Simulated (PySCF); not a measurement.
Identify the unknown among the candidates.

All candidates are C5H9S (charge -1).

* Rotational structure: rotational constants A, B, C: 3.278, 2.835, 1.860 GHz [GFN2-xTB]
* NMR, other nuclei: isotropic shieldings of nuclei other than C and H, by class: 608 (1 S) ppm [GIAO PBE0/pcSseg-1]
* 1H NMR: chemical shifts (computed TMS as zero) by class: 1.27 (3 H), 1.11 (2 H), 0.10 (2 H), -0.04 (2 H) ppm [GIAO PBE0/pcSseg-1]
* 13C NMR: chemical shifts (computed TMS as zero) by class: 44.6 (1 C), 30.7 (1 C), 23.6 (2 C), 15.2 (1 C) ppm [GIAO PBE0/pcSseg-1]

Gas-phase values; electronic properties from PySCF, density fitting. Levels stand in brackets. Geometry: GFN2-xTB, one conformer, isolated ion. The HOMO energy is positive, so at this level the finite basis confines the outermost electrons. No diffuse functions stand in pcSseg-1, which bears on an anion's orbital energies. NMR classes are plain means over equivalent atoms (diastereotopic ones count apart unless rotation or inversion swaps them), as if these changed places fast.

Task: Which candidate is it?
A. `C=C(C)[C@H](C)[S-]`
B. `CCC1([S-])CC1`
C. `[S-]CCC1CC1`

Result: B. It is `CCC1([S-])CC1`. Numbering: `[CH3:1][CH2:2][C:3]1([S-:4])[CH2:5][CH2:6]1`. 5 carbons fall into 4 classes; from least to most shielded: chain CH2 carbon [C2] (44.6 ppm), ring sp3 carbon bound to sulfur [C3] (30.7 ppm), three-membered-ring carbon [C5/C6] (23.6 ppm, 2 C, up to 3.9 ppm apart in this geometry), methyl carbon [C1] (15.2 ppm). Hydrogen classes from least to most shielded: 3 H on a methyl carbon, C1 (1.27 ppm, a mean of values up to 3.3 ppm apart in this geometry), 2 H on a chain CH2 carbon, C2 (1.11 ppm, a mean of values up to 0.9 ppm apart in this geometry), 2 H on 2 three-membered-ring carbons, C5/C6 (0.10 ppm), 2 H on 2 three-membered-ring carbons, C5/C6 (-0.04 ppm). The other shieldings belong to: 608 ppm, thiolate sulfur [S4]. The optimised geometry has point group C1 and is an asymmetric top.

The others, at the same levels:
- `[S-]CCC1CC1` fails: its computed 13C shifts are 51.3 (1 C), 37.6 (1 C), 10.9 (1 C), 5.7 (2 C) ppm, 1H shifts are 4.18 (1 H), 3.12 (2 H), 1.27 (2 H), -0.11 (2 H), -0.43 (2 H) ppm and rotational constant A is 6.775 GHz (against 3.278 GHz).
- `C=C(C)[C@H](C)[S-]` fails: it has 5 carbon classes against 4; its computed 13C shifts are 168.9 (1 C), 95.1 (1 C), 51.4 (1 C), 31.7 (1 C), 20.0 (1 C) ppm, 1H shifts are 4.33 (1 H), 4.03 (1 H), 3.61 (1 H), 2.26 (3 H), 1.14 (3 H) ppm and rotational constant A is 3.616 GHz (against 3.278 GHz).

Each candidate is one conformer, not necessarily the lowest. The conformers computed, where there is a choice (atom-mapped SMILES and torsion angles):
- `[CH3:1][CH2:2][C:3]1([S-:4])[CH2:5][CH2:6]1`: C1–C2–C3–S4 64°
- `[S-:1][CH2:2][CH2:3][CH:4]1[CH2:5][CH2:6]1`: S1–C2–C3–C4 60°, C2–C3–C4–C5 169°
- `[CH2:1]=[C:2]([CH3:3])[C@H:4]([CH3:5])[S-:6]`: C1–C2–C4–C5 -130°

Run times: 3 timed runs behind this (PBE0/pcSseg-1 NMR shielding; inputs of 15 atoms) took 15 to 31 s of wall time each, on one thread of Arm Neoverse V1 (where recorded). Some hosts were shared with other jobs.
